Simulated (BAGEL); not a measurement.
# One shape, several levels: C2H2N2O (SMILES c1conn1)

Aim: a comparison of 4 runs (B3LYP/6-31G*, B3LYP/def2-SVPD, PBE0/def2-SVPD, RI-MP2/def2-SVPD) of C2H2N2O. 

The calculation is run with BAGEL 1.2.2.

## 1. Starting point

C2H2N2O has 7 atoms, charge 0, and is taken as a singlet. As SMILES, `c1conn1`. Geometry: relaxed at GFN2-xTB.

Bond lengths: C1–C2 1.369 Å, C2–O3 1.330 Å, O3–N4 1.369 Å, C1–N5 1.356 Å, N4–N5 1.246 Å, C1–H6 1.068 Å, C2–H7 1.069 Å. Angles: C1–C2–O3 107.3°, C2–C1–N5 106.0°, C2–O3–N4 106.9°, O3–N4–N5 109.7°, C1–N5–N4 110.1°, C1–C2–H7 134.0°, O3–C2–H7 118.7°, C2–C1–H6 131.2°, N5–C1–H6 122.7°.

## 2. The energy at B3LYP/6-31G(d) (density fitting with qzvpp-jkfit, spherical functions) (run 1)

The input, calc.json:

```json
{ "bagel": [

{
  "title": "molecule",
  "basis": "6-31gs.json",
  "df_basis": "qzvpp-jkfit",
  "angstrom": "true",
  "geometry": [
    { "atom": "C", "xyz": [      -0.472830,       0.646950,       0.125140 ] },
    { "atom": "C", "xyz": [       0.488900,      -0.194320,       0.615440 ] },
    { "atom": "O", "xyz": [       0.741480,      -1.097940,      -0.327490 ] },
    { "atom": "N", "xyz": [      -0.070060,      -0.801190,      -1.388950 ] },
    { "atom": "N", "xyz": [      -0.762030,       0.199330,      -1.121290 ] },
    { "atom": "H", "xyz": [      -0.951430,       1.497550,       0.558800 ] },
    { "atom": "H", "xyz": [       1.025970,      -0.250390,       1.538350 ] }
  ]
},

{ "title": "ks", "xc_func": "b3lyp", "charge": 0 },

{ "title": "print", "file": "orbitals.molden", "orbitals": "true" }

]}
```

The basis set 6-31G* is read from a file made from the Basis Set Exchange's data (not shown).

The run is started by

```bash
$ BAGEL_NUM_THREADS=1 BAGEL calc.json > calc.out
```

The program printed:

```text
* using 1 threads per process

  ===============================================================
  ===============================================================

  *** Geometry ***

[... 20 lines left out ...]
    * Removing 13983 points whose weight is below 1.00e-10
[... 2 lines left out ...]
  === Nuclear Repulsion ===
   165.8665339770

       - DIIS with orbital gradients will be used.

  === KS iteration (b3lyp / 6-31gs.json) ===
      0       -231.60920247          0.17355245           0.23
      1       -196.32097719          0.23218635           0.22
      2       -216.56027677          0.21314470           0.22
[... 20 lines of this table left out ...]
     23       -262.05424250          0.00000000           0.24
    * SCF iteration converged.

    * Permanent dipole moment:
           (   -0.280214,    -0.486794,    -1.291196) a.u.

    * METHOD: KS                                   5.91

    * METHOD: PRINT                                0.01

  ===============================================================
```

It took 6.3 s on 1 thread of Arm Neoverse V2, shared host; peak memory 0.32 GiB.

## 3. The energy at B3LYP/def2-SVPD (density fitting with qzvpp-jkfit) (run 2)

The input, dft.json:

```json
{ "bagel" : [

{
  "title" : "molecule",
  "basis" : "def2-svpd.json",
  "df_basis" : "qzvpp-jkfit",
  "angstrom" : true,
  "geometry" : [
    { "atom" : "C", "xyz" : [      -0.472830,       0.646950,       0.125140 ] },
    { "atom" : "C", "xyz" : [       0.488900,      -0.194320,       0.615440 ] },
    { "atom" : "O", "xyz" : [       0.741480,      -1.097940,      -0.327490 ] },
    { "atom" : "N", "xyz" : [      -0.070060,      -0.801190,      -1.388950 ] },
    { "atom" : "N", "xyz" : [      -0.762030,       0.199330,      -1.121290 ] },
    { "atom" : "H", "xyz" : [      -0.951430,       1.497550,       0.558800 ] },
    { "atom" : "H", "xyz" : [       1.025970,      -0.250390,       1.538350 ] }
  ]
},

{
  "title" : "ks",
  "xc_func" : "b3lyp"
},

{
  "title" : "print",
  "file" : "orbitals.molden",
  "orbitals" : true
}

]}
```

The basis set def2-SVPD is read from a file made from the Basis Set Exchange's data (not shown).

The run is started by

```bash
$ BAGEL_NUM_THREADS=1 BAGEL dft.json > dft.out
```

The program printed:

```text
* using 1 threads per process

  ===============================================================
  ===============================================================

  *** Geometry ***

[... 20 lines left out ...]
    * Removing 13983 points whose weight is below 1.00e-10
[... 2 lines left out ...]
  === Nuclear Repulsion ===
   165.8665339770

       - DIIS with orbital gradients will be used.

  === KS iteration (b3lyp / def2-svpd.json) ===
      0       -228.73692368          0.13409902           0.39
      1       -194.50267682          0.18604568           0.37
      2       -217.74908036          0.16032405           0.38
[... 19 lines of this table left out ...]
     22       -261.87793026          0.00000001           0.38
    * SCF iteration converged.

    * Permanent dipole moment:
           (   -0.272034,    -0.511388,    -1.314353) a.u.

    * METHOD: KS                                   9.17

    * METHOD: PRINT                                0.02

  ===============================================================
```

Wall time 9.6 s (1 thread of Arm Neoverse V2, shared host); peak memory 0.49 GiB.

Run 3 isn't shown in full; the table further down has it.

## 4. A single-point energy at RI-MP2/def2-SVPD (density fitting with qzvpp-jkfit) (run 4)

The input, job.json:

```json
{ "bagel": [

{
  "title": "molecule",
  "basis": "def2-svpd.json",
  "df_basis": "qzvpp-jkfit",
  "angstrom": true,
  "geometry": [
    { "atom": "C", "xyz": [      -0.472830,       0.646950,       0.125140 ] },
    { "atom": "C", "xyz": [       0.488900,      -0.194320,       0.615440 ] },
    { "atom": "O", "xyz": [       0.741480,      -1.097940,      -0.327490 ] },
    { "atom": "N", "xyz": [      -0.070060,      -0.801190,      -1.388950 ] },
    { "atom": "N", "xyz": [      -0.762030,       0.199330,      -1.121290 ] },
    { "atom": "H", "xyz": [      -0.951430,       1.497550,       0.558800 ] },
    { "atom": "H", "xyz": [       1.025970,      -0.250390,       1.538350 ] }
  ]
},

{ "title": "hf", "charge": 0 },

{ "title": "mp2", "charge": 0, "ncore": 5 }

]}
```

The basis set def2-SVPD is read from a file made from the Basis Set Exchange's data (not shown).

The run is started by

```bash
$ BAGEL_NUM_THREADS=1 BAGEL job.json > job.out
```

The program printed:

```text
* using 1 threads per process

  ===============================================================
  ===============================================================

  *** Geometry ***

[... 31 lines left out ...]
    * SCF iteration converged.
[... 1 line left out ...]
    * Permanent dipole moment:
[... 2 lines left out ...]
    * METHOD: HF                                   1.57

  *** RHF ***

  === Nuclear Repulsion ===
   165.8665339770

      * DIIS with orbital gradients will be used.

  === RHF iteration (def2-svpd.json) ===
      0       -260.37004507          0.00000001           0.07
    * SCF iteration converged.

    * Permanent dipole moment:
           (   -0.262244,    -0.543540,    -1.346439) a.u.

  === DF-MP2 calculation ===

    * freezing 5 orbitals
    * 3-index integral transformation done
    * assembly done

      MP2 correlation energy:   -0.7992433045      0.07

      MP2 total energy:       -261.1692883767

    * METHOD: MP2                                  0.23

  ===============================================================
```

Run time: 2.1 s. Hardware: 1 thread of Arm Neoverse V2, shared host; peak memory 0.14 GiB.

## 5. The series

```csv
run,level,frozen core orbitals,energy (Eh),dipole moment (D),HOMO energy (eV),LUMO energy (eV),wall time
1,"B3LYP/6-31G* (density fitting with qzvpp-jkfit, spherical functions)",–,-262.054242,3.58,-7.88,-1.04,6.3 s
2,B3LYP/def2-SVPD (density fitting with qzvpp-jkfit),–,-261.877930,3.65,-8.26,-1.55,9.6 s
3,PBE0/def2-SVPD (density fitting with qzvpp-jkfit),–,-261.591051,3.63,-8.47,-1.28,9.9 s
4,RI-MP2/def2-SVPD (density fitting with qzvpp-jkfit),5,-261.169288,–,–,–,2.1 s
```

## 6. Results

| quantity | value |
| --- | --- |
| run 4: total energy | -261.16929 Eh |
| run 4: correlation energy (5 core orbitals frozen) | -799.2 mEh |

In words: Among the runs that give it from their own density at one geometry, the dipole moment runs from 3.58 D (B3LYP/6-31G*) to 3.65 D (B3LYP/def2-SVPD). Among the like runs compared (one geometry, species and surroundings), the HOMO–LUMO gap runs from 6.71 eV (B3LYP/def2-SVPD) to 7.19 eV (PBE0/def2-SVPD). Totals of different functionals can't be ranked against each other. All runs together took 28 s, the longest 9.9 s.
